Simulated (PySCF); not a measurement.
A first-order proton ENDOR spectrum was simulated from computed couplings for a radical in fast tumbling at B = 3365.5 mT (W band).

Class means under 0.5 MHz are left out. Line positions in MHz: 11.44, 139.98, 146.61, 275.15.

Question: What is the proton Larmor frequency at this field?

Answer: νH = 5.58569 × 7.62259 MHz/T × 3.3655 T = 143.29 MHz.

Question: Which couplings do the lines give?

Answer: For S = 1/2 in fast tumbling each set of equivalent nuclei gives two lines, ν± = |νn ± a/2| to first order, with νn = g_N μN B/h and μN/h = 7.62259 MHz/T. A pair with |a| < 2νn is centred on νn and split by |a|; one with |a| > 2νn is centred on |a|/2 and split by 2νn.

```json
{"lower line": "11.44", "upper line": "275.15", "centred on": "νn", "|a| (MHz)": "263.71"}
{"lower line": "139.98", "upper line": "146.61", "centred on": "νn", "|a| (MHz)": "6.63"}
```

Compound: C₃H₂N (doublet state).
Bonds: C1–C2 (triple), C2–C3, C3–N4 (double). Hydrogens: H5 on C1; H6 on C3.

The species is `C#CC=[N]` [radical].

Question: This is the radical. Which protons give which coupling, and how does each split the EPR lines?

Answer: 263.7 MHz (computed sign +): H6, 2 bonds from N4, on C3 of spin population -0.17, a 1:1 doublet of 9.407 mT; 6.6 MHz (computed sign +): H5, 4 bonds from N4, a 1:1 doublet of 0.236 mT. To first order the positions of ENDOR lines don't depend on how many nuclei share a coupling.

The calculation used PySCF, UKS B3LYP, pcH-1 on C H N, non-relativistic, mean-field spin-orbit, GIAO. Geometry: GFN2-xTB; no solvent, vibrations or thermal averaging. The geometry wasn't refined by DFT: couplings that depend on bond lengths, twists or pyramidal angles can differ widely from those at the functional's own minimum.

Hardware: Arm Neoverse V2, one thread (shared host). Cost: 20 s (with the writing of density and orbital grids), 0.35 GiB resident at most.
